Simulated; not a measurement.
Job for the program: U-r2SCAN/cc-pV(T+d)Z on PH, 2S+1 = 3, a point of a bond scan (R = 1.143 Å). Files ending in .json are basis or fitting sets from the Basis Set Exchange.

Input:
```yaml
crystal:
  periodic: [false, false, false]
  atoms:
    - {symbol: P, position_ang: [-0.00000000, -0.00000000, -0.08928315]}
    - {symbol: H, position_ang: [0.00000000, 0.00000000, 1.05354120]}
basis:
  gaussian:
    orbitals: cc-pV_T+d_Z.json
hamiltonian:
  xc: {name: r2SCAN}
magnetization: {spin_polarized: true, initial_magnetization: 2}
```

The head of its log:

```
WARN dft: RAYON_NUM_THREADS=2 ignored (pool sized by the plan → 2); use --threads N
Functional definition: r2SCAN
integrals: 0.01 GiB planned
361 factors; their error is unknown
mean field: 0.13 GiB planned
mean field evaluation 1: about -9300.5947 eV, gradient 1.0e1 eV
mean field evaluation 2: about -9301.0205 eV, gradient 6.5e0 eV
```

Task: Predict the final total energy.

Result: -341.8144 hartree.
